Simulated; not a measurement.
in.yaml

```yaml
crystal:
  periodic: [false, false, false]
  atoms:
    - {symbol: B, position_ang: [0.000000, 0.000000, -0.524525]}
    - {symbol: N, position_ang: [0.000000, 0.000000, -1.923525]}
    - {symbol: N, position_ang: [0.000000, 0.000000, 0.727375]}
    - {symbol: H, position_ang: [0.000000, 0.000000, 1.720675]}
basis:
  gaussian: {orbitals: cc-pVDZ}
total_charge: 1
magnetization: {spin_polarized: true, initial_magnetization: 3}
correlation: {method: bccd, electrons: outside_noble_gas}
scf: {lower_state_search: full}
```

```sh
$ dft run in.yaml --threads 1 --pin off --events-out ev --progress --plain --max-ram 2393MiB
```

Question: Roughly how long does this take on 1 thread of Arm Neoverse V2, shared host, and how much host memory?

Answer: 7 s wall and 0.16 GiB.

```
449 factors; integrals over basis functions are off by at most 1.2e-3 eV
mean field evaluation 1: about -3630.9035 eV, gradient 3.8e1 eV
mean field evaluation 2: about -3631.0606 eV, gradient 3.8e1 eV
mean field evaluation 4: about -3638.2536 eV, gradient 5.4e0 eV
mean field evaluation 8: about -3638.8932 eV, gradient 6.0e-1 eV
mean field evaluation 16: about -3638.9341 eV, gradient 1.3e-2 eV
mean field evaluation 32: about -3638.9422 eV, gradient 7.1e-2 eV
mean field evaluation 64: about -3638.9341 eV, gradient 2.1e-6 eV
mean field evaluation 96: about -3640.0771 eV, gradient 1.2e-2 eV
mean field evaluation 128: about -3638.6293 eV, gradient 1.2e1 eV
mean field evaluation 160: about -3638.9406 eV, gradient 1.1e-1 eV
...
mean field evaluation 736: about -3633.7083 eV, gradient 1.8e1 eV
mean field evaluation 768: about -3637.6991 eV, gradient 6.9e-2 eV
mean field -3640.07715381 eV, -133.7703680695 hartree, gradient 3.6e-6 eV, S^2 3.783665; 20 other end points of the search recorded, 0 dependent functions left out
determinant -3640.07715381 eV, -133.7703680695 hartree, with singles and doubles -3648.38967161 eV, -134.0758474644 hartree
determinant -3638.94255515 eV, -133.7286723380 hartree, with singles and doubles -3647.92344968 eV, -134.0587141243 hartree
determinant -3638.93408327 eV, -133.7283610019 hartree, with singles and doubles -3647.94719389 eV, -134.0595867080 hartree
determinant -3637.69932021 eV, -133.6829842967 hartree, with singles and doubles -3646.00542225 eV, -133.9882279165 hartree
determinant -3640.07715381 eV, -133.7703680695 hartree, with singles and doubles -3648.39233738 eV, -134.0759454296 hartree
determinant -3638.94255515 eV, -133.7286723380 hartree, with singles and doubles -3647.94596033 eV, -134.0595413757 hartree
determinant -3638.93408327 eV, -133.7283610019 hartree, with singles and doubles -3647.95425858 eV, -134.0598463305 hartree
3 core orbitals not correlated: weight in the atoms' cores, before any rotation towards them, 1.000 or more for the frozen orbitals, at most 0.000 for the correlated occupied ones
reference -3640.07715381 eV, -133.7703680695 hartree; 8, 5 occupied and 36, 39 virtual orbitals, 449 factors
second order -7.29342443 eV of doubles, -0.00000000 eV of singles
cycle   1  -8.29709187 eV  change    1.8e-2 eV  update   8.6e-3
cycle   2  -8.29695426 eV  change    1.4e-4 eV  update   1.8e-3
cycle   3  -8.29667713 eV  change    2.8e-4 eV  update   6.6e-4
cycle   4  -8.29638625 eV  change    2.9e-4 eV  update   2.2e-4
cycle   5  -8.29645841 eV  change   -7.2e-5 eV  update   9.3e-5
cycle   6  -8.29647954 eV  change   -2.1e-5 eV  update   3.4e-5
cycle   7  -8.29648344 eV  change   -3.9e-6 eV  update   1.3e-5
cycle   8  -8.29648515 eV  change   -1.7e-6 eV  update   4.5e-6
Total energy: -3648.37363896 eV, -134.0752582754 hartree
```
